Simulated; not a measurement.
The input, for the program:

```yaml
crystal:
  periodic: [false, false, false]
  atoms:
    - {symbol: Si, position_ang: [0.050000, 0.000000, 3.331000]}
    - {symbol: C, position_ang: [0.000000, 0.000000, 3.331000]}
basis:
  gaussian: {orbitals: cc-pVDZ}
total_charge: 1
magnetization: {spin_polarized: true, initial_magnetization: 1}
correlation: {method: ccsd, electrons: all}
accuracy: high
```

```sh
$ dft run in.yaml --threads 1 --pin off --events-out ev --progress --plain --max-ram 2393MiB
```

(1) One thing in this input was set wrong on purpose, beside settings that are merely unusual. What is the gravest fault, and what does the program do?

Answers

(1) Atoms on top of each other. How the run ends: converged.
```
473 factors; integrals over basis functions are off by at most 3.2e-9 eV
mean field evaluation 1: about 8873.5674 eV, gradient 7.1e1 eV
mean field evaluation 2: about 8871.6105 eV, gradient 7.1e1 eV
mean field evaluation 4: about 8868.9188 eV, gradient 8.4e-1 eV
mean field evaluation 8: about 8868.9051 eV, gradient 4.3e-3 eV
mean field evaluation 16: about 8871.0045 eV, gradient 3.8e0 eV
mean field evaluation 32: about 8870.6760 eV, gradient 1.7e-1 eV
mean field evaluation 64: about 8870.6763 eV, gradient 1.5e-2 eV
mean field evaluation 96: about 8873.2275 eV, gradient 2.0e0 eV
mean field 8868.90514763 eV, 325.9262526155 hartree, gradient 7.2e-8 eV, S^2 0.750150; 2 other end points of the search recorded, 0 dependent functions left out
determinant 8868.90514763 eV, 325.9262526155 hartree, with singles and doubles 8865.51511381 eV, 325.8016711706 hartree
determinant 8870.67630126 eV, 325.9913413109 hartree, with singles and doubles 8867.41647158 eV, 325.8715447798 hartree
determinant 8871.11139131 eV, 326.0073305755 hartree, with singles and doubles 8867.82292360 eV, 325.8864816162 hartree
reference 8868.90514763 eV, 325.9262526155 hartree; 10, 9 occupied and 22, 23 virtual orbitals, 473 factors
second order -3.18593752 eV of doubles, -0.00000000 eV of singles
cycle   1  -3.41154967 eV  change   -4.6e-1 eV  update   1.2e-2
cycle   2  -3.42091176 eV  change   -9.4e-3 eV  update   4.1e-3
cycle   3  -3.42199564 eV  change   -1.1e-3 eV  update   1.6e-3
cycle   4  -3.42187003 eV  change    1.3e-4 eV  update   6.0e-4
cycle   5  -3.42188006 eV  change   -1.0e-5 eV  update   2.7e-4
cycle   6  -3.42195700 eV  change   -7.7e-5 eV  update   1.1e-4
cycle   7  -3.42196926 eV  change   -1.2e-5 eV  update   3.0e-5
cycle   8  -3.42196937 eV  change   -1.1e-7 eV  update   3.1e-6
cycle   9  -3.42196952 eV  change   -1.5e-7 eV  update   5.3e-7
cycle  10  -3.42196954 eV  change   -2.4e-8 eV  update   9.6e-8
cycle  11  -3.42196955 eV  change   -1.2e-9 eV  update   1.9e-8
cycle  12  -3.42196954 eV  change   4.1e-10 eV  update   5.7e-9
cycle  13  -3.42196944 eV  change    1.0e-7 eV  update   3.2e-8
cycle  14  -3.42196943 eV  change    1.1e-8 eV  update   6.5e-9
cycle  15  -3.42196943 eV  change    1.4e-9 eV  update  8.9e-10
Total energy: 8865.48317819 eV, 325.8004975583 hartree
```

Run time: the CCSD/cc-pVDZ run behind this (2 atoms in its input) took 1.5 s (wall time) on one thread of AMD EPYC 7R43. The host was shared, and the program was a development build.
